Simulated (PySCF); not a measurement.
Geometries of 6 isomers of C3H4O2, from PBE0-D3(BJ)/def2-SVP geometry optimisation, gas phase in PySCF. One conformer each, no zero-point energy, no frequencies.

Problem. Which is lowest in electronic energy at this level?
A.
```xyz
9
angstrom
O      0.568    1.596    1.147
C      0.238    0.668    0.480
C      0.824   -0.132   -0.678
O     -0.341   -0.953   -0.687
C     -0.965   -0.264    0.394
H      1.753   -0.683   -0.443
H      0.972    0.439   -1.613
H     -1.131   -0.897    1.285
H     -1.916    0.226    0.116
```
B.
```xyz
9
angstrom
C     -0.758   -1.093   -0.453
C     -0.220    0.113   -0.204
O     -0.648    1.268   -0.719
C      0.937    0.257    0.704
O      1.405    1.352    0.920
H     -1.613   -1.214   -1.120
H     -0.329   -1.976    0.022
H     -0.058    1.949   -0.345
H      1.342   -0.671    1.166
```
C.
```xyz
9
angstrom
C     -1.181   -0.298    0.475
O     -0.513    0.929    0.445
C      0.813    0.858    0.138
C      1.509   -0.237   -0.135
O      2.166   -1.171   -0.386
H     -2.223   -0.101    0.756
H     -0.735   -0.987    1.219
H     -1.164   -0.795   -0.515
H      1.344    1.811    0.125
```
D.
```xyz
9
angstrom
C     -1.485   -0.415   -0.368
C     -0.401   -0.322    0.404
C      0.818    0.356   -0.097
O      0.943    0.863   -1.184
O      1.800    0.346    0.815
H     -2.395   -0.910   -0.023
H     -1.471    0.013   -1.375
H     -0.362   -0.732    1.416
H      2.554    0.802    0.411
```
E.
```xyz
9
angstrom
C     -1.688    0.481    0.200
C     -0.531   -0.172    0.170
O      0.647    0.499    0.385
C      1.797   -0.195    0.333
O      1.898   -1.366    0.121
H     -1.726    1.556    0.391
H     -2.618   -0.061    0.031
H     -0.417   -1.242   -0.016
H      2.639    0.501    0.521
```
F.
```xyz
9
angstrom
O      2.344   -0.069    0.069
C      1.263    0.231   -0.357
C      0.028   -0.573   -0.141
C     -1.220    0.135    0.194
O     -0.997   -0.366   -1.091
H      1.087    1.163   -0.957
H      0.180   -1.601    0.212
H     -1.966   -0.392    0.803
H     -1.216    1.229    0.294
```

Solution. D. That is `C=CC(=O)O` (acrylic acid), 14.5 kcal/mol below the next.

| SMILES | atoms numbered as above | E (Eh) | relative (kcal/mol) | relative (kJ/mol) | dipole (D) |
| --- | --- | --- | --- | --- | --- |
| C=CC(=O)O | [CH2:1]=[CH:2][C:3](=[O:4])[OH:5] | -266.67618 | 0.0 | 0.0 | 1.40 |
| C=COC=O | [CH2:1]=[CH:2][O:3][CH:4]=[O:5] | -266.65309 | 14.5 | 60.6 | 1.47 |
| C=C(O)C=O | [CH2:1]=[C:2]([OH:3])[CH:4]=[O:5] | -266.65123 | 15.7 | 65.5 | 1.71 |
| O=C1COC1 | [O:1]=[C:2]1[CH2:3][O:4][CH2:5]1 | -266.62724 | 30.7 | 128.5 | 0.77 |
| O=C[C@H]1CO1 | [O:1]=[CH:2][C@H:3]1[CH2:4][O:5]1 | -266.61749 | 36.8 | 154.1 | 2.41 |
| COC=C=O | [CH3:1][O:2][CH:3]=[C:4]=[O:5] | -266.60277 | 46.1 | 192.7 | 0.96 |

As drawn, the lowest has an O–H bond and a C(=O)–O unit, which the highest lacks; the highest has cumulated double bonds, which the lowest lacks.

Cost: 6 timed runs behind this (PBE0-D3(BJ)/def2-SVP geometry optimisation; inputs of 9 atoms) took 13 to 29 s of wall time each (median 22 s), on one thread of Arm Neoverse V1 (where recorded). Some hosts were shared with other jobs.
